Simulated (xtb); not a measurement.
**C4H8P− (SMILES [PH-]C1CCC1) at GFN2-xTB**

What is the vertical singlet–triplet gap of C4H8P− at GFN2-xTB? 

The calculation is run with xtb 6.7.1.

1 further run of the same task is left out (set aside as unsound or not needed).

## Step 1: The molecule

C4H8P−: 13 atoms, total charge -1, spin state singlet. As SMILES, `[PH-]C1CCC1`. Geometry: relaxed at GFN2-xTB. This is one conformer, not always the lowest.

Bond lengths: P1–C2 1.863 Å, C2–C3 1.538 Å, C3–C4 1.532 Å, C2–C5 1.546 Å, C4–C5 1.531 Å, P1–H6 1.362 Å, C2–H7 1.096 Å, C3–H8 1.092 Å, C3–H9 1.089 Å, C4–H10 1.093 Å, C4–H11 1.093 Å, C5–H12 1.089 Å, C5–H13 1.092 Å. Some angles: P1–C2–C3 116.3°, P1–C2–C5 119.1°, C3–C2–C5 88.7°, C2–C3–C4 89.4°, C3–C4–C5 89.5°, C2–C5–C4 89.1°, P1–C2–H7 109.4°, C3–C2–H7 111.1°, C5–C2–H7 110.8°, C2–P1–H6 92.4°.

## Step 2: Energy and gradient at GFN2-xTB

Contents of struc.tmol:

```
$coord
     -4.022225364482      1.582513348545      1.696860676346  p
     -1.471964370255      0.321347927493     -0.377888533141  c
     -0.255868917274     -2.183521845221      0.454309057621  c
      2.352217696367     -1.079713918566     -0.142466452536  c
      1.172915211033      1.557871319880     -0.291962686255  c
     -4.295309686752      3.696946806650      0.256341348805  h
     -2.165758419650      0.202408565209     -2.326271756676  h
     -0.811845240400     -3.875696000779     -0.587137906921  h
     -0.539365630491     -2.509650779809      2.466980763915  h
      3.816094038808     -1.352854932620      1.288793216995  h
      3.083485014813     -1.723902657190     -1.962707347559  h
      1.432790347691      2.643008752424      1.436796567075  h
      1.704854217854      2.721243413984     -1.911646947671  h
$end
```

Launch:

```bash
$ xtb struc.tmol --grad --chrg -1 > struc.out 2> xtb.err
```

The log of the run, cut to the lines that bear on the results:

```text
* xtb version 6.7.1
[...]
          :  # basis functions                  34          :
[...]
          :  # electrons                        30          :
[...]
          :  Hamiltonian                  GFN2-xTB          :
[...]
          :  net charge                         -1          :
          :  unpaired electrons                  0          :
[...]
   *** convergence criteria satisfied after 12 iterations ***
[...]
         ::                     SUMMARY                     ::
         :::::::::::::::::::::::::::::::::::::::::::::::::::::
         :: total energy             -15.309781473976 Eh    ::
         :: gradient norm              0.000476091979 Eh/a0 ::
         :: HOMO-LUMO gap              3.579938205301 eV    ::
         ::.................................................::
         :: SCC energy               -15.498071690544 Eh    ::
         :: -> isotropic ES            0.116663975747 Eh    ::
         :: -> anisotropic ES          0.008654148386 Eh    ::
         :: -> anisotropic XC          0.009316730348 Eh    ::
         :: -> dispersion             -0.009008138573 Eh    ::
         :: repulsion energy           0.188290216568 Eh    ::
         :: add. restraining           0.000000000000 Eh    ::
         :: total charge              -1.000000000000 e     ::
         :::::::::::::::::::::::::::::::::::::::::::::::::::::
[...]
        15        2.0000           -0.1113395              -3.0297 (HOMO)
        16                          0.0202208               0.5502 (LUMO)
[...]
     #   Z          covCN         q      C6AA      α(0)
     1  15 p        1.953    -0.970   237.583    29.118
     2   6 c        3.991     0.071    19.328     6.246
     3   6 c        4.028    -0.043    21.252     6.549
     4   6 c        3.993    -0.048    21.362     6.566
     5   6 c        4.016    -0.048    21.350     6.564
     6   1 h        0.978     0.054     2.261     2.350
     7   1 h        0.925    -0.029     3.612     2.972
     8   1 h        0.924    -0.012     3.269     2.828
     9   1 h        0.925     0.023     2.687     2.563
    10   1 h        0.924    -0.006     3.156     2.778
    11   1 h        0.924    -0.004     3.123     2.764
    12   1 h        0.925     0.025     2.666     2.553
    13   1 h        0.924    -0.014     3.316     2.848
[...]
     #   Z sym  total        # sym  WBO       # sym  WBO       # sym  WBO
 ---------------------------------------------------------------------------
     1  15 p    2.058 --     2 c    1.005     6 h    0.982
     2   6 c    3.970 --     1 p    1.005     3 c    0.993     5 c    0.980
                             7 h    0.971
     3   6 c    3.990 --     4 c    1.004     2 c    0.993     8 h    0.983
                             9 h    0.981
     4   6 c    3.991 --     5 c    1.004     3 c    1.004    11 h    0.983
                            10 h    0.982
     5   6 c    3.988 --     4 c    1.004    12 h    0.983    13 h    0.983
                             2 c    0.980
     6   1 h    0.997 --     1 p    0.982
     7   1 h    0.999 --     2 c    0.971
     8   1 h    1.000 --     3 c    0.983
     9   1 h    0.999 --     3 c    0.981
[...]
molecular dipole:
                 x           y           z       tot (Debye)
 q only:        3.443      -1.219      -1.464
   full:        3.779      -1.281      -1.776      11.101
molecular quadrupole (traceless):
[...]
          | TOTAL ENERGY              -15.309781473976 Eh   |
          | GRADIENT NORM               0.000476091979 Eh/α |
          | HOMO-LUMO GAP               3.579938205301 eV   |
           -------------------------------------------------
[...]
```

Standard error:

```text
normal termination of xtb
```

It took 0.038 s on 1 thread of Intel Xeon 6975P-C (Granite Rapids), shared host.

## Step 3: The triplet at the same level

Contents of .CHRG:

```
-1
```

Contents of .UHF:

```
2
```

Contents of in.coord:

```
$coord angs
    -2.1284700     0.8374300     0.8979400  P
    -0.7789300     0.1700500    -0.1999700  C
    -0.1354000    -1.1554700     0.2404100  C
     1.2447400    -0.5713600    -0.0753900  C
     0.6206800     0.8243900    -0.1545000  C
    -2.2729800     1.9563400     0.1356500  H
    -1.1460700     0.1071100    -1.2310100  H
    -0.4296100    -2.0509300    -0.3107000  H
    -0.2854200    -1.3280500     1.3054700  H
     2.0193900    -0.7159000     0.6820000  H
     1.6317100    -0.9122500    -1.0386200  H
     0.7582000     1.3986200     0.7603200  H
     0.9021700     1.4400200    -1.0116000  H
$end
```

Launch:

```bash
$ xtb in.coord --json --grad -P 1 > xtb.out
```

The log of the run, cut to the lines that bear on the results:

```text
* xtb version 6.7.1
[...]
          :  # basis functions                  34          :
[...]
          :  # electrons                        30          :
[...]
          :  Hamiltonian                  GFN2-xTB          :
[...]
          :  net charge                         -1          :
          :  unpaired electrons                  2          :
[...]
   *** convergence criteria satisfied after 12 iterations ***
[...]
         ::                     SUMMARY                     ::
         :::::::::::::::::::::::::::::::::::::::::::::::::::::
         :: total energy             -15.172911596157 Eh    ::
         :: gradient norm              0.126384712447 Eh/a0 ::
         :: HOMO-LUMO gap              1.674058532896 eV    ::
         ::.................................................::
         :: SCC energy               -15.361201812730 Eh    ::
         :: -> isotropic ES            0.103561902046 Eh    ::
         :: -> anisotropic ES          0.001208994033 Eh    ::
         :: -> anisotropic XC          0.013677021687 Eh    ::
         :: -> dispersion             -0.009101259899 Eh    ::
         :: repulsion energy           0.188290216573 Eh    ::
         :: add. restraining           0.000000000000 Eh    ::
         :: total charge              -1.000000000000 e     ::
         :::::::::::::::::::::::::::::::::::::::::::::::::::::
[...]
        16        1.0000            0.0204069               0.5553 (HOMO)
        17                          0.0819274               2.2294 (LUMO)
[...]
molecular dipole:
                 x           y           z       tot (Debye)
 q only:        3.157      -1.062      -1.380
   full:        3.660      -1.201      -1.817      10.825
molecular quadrupole (traceless):
[...]
          | TOTAL ENERGY              -15.172911596157 Eh   |
          | GRADIENT NORM               0.126384712447 Eh/α |
          | HOMO-LUMO GAP               1.674058532896 eV   |
           -------------------------------------------------
[...]
```

Standard error:

```text
normal termination of xtb
```

It took 0.03 s on 1 thread of Intel Xeon 6975P-C (Granite Rapids), shared host.

## Step 4: Outcome

Level: GFN2-xTB.

| quantity | value |
| --- | --- |
| singlet: total energy | -15.30978 Eh |
| singlet: HOMO energy | -3.03 eV |
| singlet: LUMO energy | 0.55 eV |
| singlet: HOMO–LUMO gap | 3.58 eV |
| singlet: dispersion energy | -23.65 kJ/mol |
| singlet: largest force on an atom | 0.012 eV/Å |
| singlet: mean polarisability (D4 model) | 76.7 bohr³ |
| triplet: total energy | -15.17291 Eh |
| triplet: HOMO energy (partly filled) | 0.56 eV |
| triplet: LUMO energy | 2.23 eV |
| triplet: dispersion energy | -23.90 kJ/mol |
| triplet: largest force on an atom | 5.419 eV/Å |
| triplet: mean polarisability (D4 model) | 76.8 bohr³ |
| vertical energy of the triplet above the singlet | 3.724 eV |

In words: The method runs without spin polarisation, so open shells lack the exchange term that lowers high spin: such gaps come out too high and can have the wrong sign. At this shape the triplet lies 3.72 eV (359 kJ/mol) above the singlet. For an anion a state so high probably lies above electron detachment. Mulliken charges (triplet) run from -0.93 on P1 to +0.08 on H6. The HOMO (triplet) lies at positive energy, 0.56 eV: the electron is unbound at this level or held by a compact basis; values depend on the basis.
